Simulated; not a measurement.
bcc Li was calculated with PBE (PAW).

A relaxed, unreconstructed slab of the (210) face has 20 atoms, two equal faces of 26.364 Å² each and an energy of -4092.0917 eV. A bulk cell of 10 atoms with the same orientation and in-plane k mesh has -2046.8688 eV. Energies are extrapolated to zero smearing.

Settings: plane-wave cutoff 500 eV, 16×8×1 k mesh (along the axes of the cell as run), Fermi–Dirac smearing 0.1 eV, scalar-relativistic PAW data made under PBE.

Worked out: γ = (E_slab − N E_bulk per atom)/2A = [-4092.0917 − 20 × (-2046.8688/10)]/(2 × 26.364) = 0.0312 eV/Å². With 16.022 J/m² per eV/Å² this is 0.50 J/m², or 0.82 eV per surface cell and face.
